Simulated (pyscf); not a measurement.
H₂N–Hf(NH₂)(Cl)–Cl (SMILES [NH2][Hf]([NH2])([Cl])[Cl]) + HO–SiH₃ (SMILES O[SiH3]) → H₂N–Hf(Cl)(Cl)–NH–SiH₂–OH (SMILES [NH2][Hf]([Cl])([Cl])[NH][SiH2]O) + H₂ (SMILES [H][H]), a four-centre exchange (singlet surface; H–N, H–Si broken, N–Si, H–H formed). Optimised with ωB97X-D3(BJ)/def2-SVP in PySCF. Energies in kcal/mol from the separated reactants.

Small-basis levels: PySCF, no dispersion term, spherical d functions. 

**Question.** Quick MP2/6-31G*+LANL2DZ single points give ΔE‡ = 48.4 kcal/mol and ΔE = -30.7 kcal/mol. What does ωB97M-D3(BJ)/def2-TZVP give, and how far is the quick result from it?

**Answer.** ωB97M-D3(BJ)/def2-TZVP gives ΔE‡ = 37.6 kcal/mol and ΔE = -20.8 kcal/mol. MP2/6-31G*+LANL2DZ lies 10.7 kcal/mol over it in the barrier and 9.8 kcal/mol under it in the reaction energy, so on this step it does not hold to within 3.0 kcal/mol. ωB97M-D3(BJ)/def2-TZVP has limits of its own. On the reactant side the descent ends in an adduct with a H–Hf contact (not fully relaxed), 7.5 kcal/mol under the separated species and 40.4 kcal/mol under the saddle at ωB97X-D3(BJ)/def2-TZVP. On the product side the descent ends in an adduct with a Hf–Si contact, 6.4 kcal/mol over the separated species and 53.2 kcal/mol under the saddle at ωB97X-D3(BJ)/def2-TZVP. At the saddle there is also a short H–Si contact that neither side keeps. At ωB97X-D3(BJ)/def2-TZVP the barrier from the zero used here is 32.9 kcal/mol. H₂N–Hf(Cl)(Cl)–NH–SiH₂–OH is closed by a dative Hf–Si, Hf–O contact. One saddle was located; it need not be the lowest between these sides. In the def2 sets elements past Kr carry core potentials, without spin-orbit coupling.
